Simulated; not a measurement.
in.yaml

```yaml
crystal:
  periodic: [false, false, false]
  atoms:
    - {symbol: Al, position_ang: [0.000000, 0.000000, 1.569200]}
    - {symbol: N, position_ang: [0.000000, 0.000000, -0.216000]}
    - {symbol: N, position_ang: [0.000000, 0.000000, -1.353200]}
basis:
  gaussian: {orbitals: STO-3G}
magnetization: {spin_polarized: false, initial_magnetization: 5}
hamiltonian: {pseudopotentials: {relativity: scalar}}
correlation: {method: sc_nevpt2, electrons: outside_noble_gas, active_space: {window: {electrons: 5, orbitals: 6}, states: [{multiplicity: 6, weights: [1, 0.5]}], root: 1}}
accuracy: high
scf: {lower_state_search: off}
```

```sh
$ dft run in.yaml --threads 1 --pin off --events-out ev --progress --plain --max-ram 2393MiB
```

(1) Roughly how long does this take on 1 thread of Arm Neoverse N1, shared host, and how much host memory?

```
these checks for a lower state are left out or cut short: stability, starts, cluster_reference, orbital_swaps, neighbouring_geometries, increment
326 factors; integrals over basis functions are off by at most 2.8e-8 eV
mean field evaluation 1: about -9426.4002 eV, gradient 1.0e1 eV
mean field evaluation 2: about -9426.5149 eV, gradient 1.0e1 eV
mean field evaluation 4: about -9427.4435 eV, gradient 1.2e0 eV
mean field evaluation 8: about -9427.4718 eV, gradient 4.3e-4 eV
mean field evaluation 16: about -9427.4718 eV, gradient 2.2e-6 eV
mean field -9427.47182214 eV, -346.4531992937 hartree, gradient 5.6e-9 eV, S^2 8.750000; 0 other end points of the search recorded, 0 dependent functions left out
reference -9427.47182214 eV, -346.4531992937 hartree; 16, 11 occupied and 3, 8 virtual orbitals, 326 factors
state -9427.69666773 eV, -346.4614622167 hartree
state -9427.46451726 eV, -346.4529308443 hartree
state -9427.69666773 eV, -346.4614622167 hartree; corrected -9428.91408333 eV, -346.5062014150 hartree
state -9427.46451726 eV, -346.4529308443 hartree; corrected -9428.62467015 eV, -346.4955656766 hartree
Total energy: -9428.62467015 eV, -346.4955656766 hartree
Relativity: scalar
Checks for a lower state left out: stability, starts, cluster_reference, orbital_swaps, neighbouring_geometries, increment
```

Answers

(1) 0.36 s wall and 0.16 GiB.
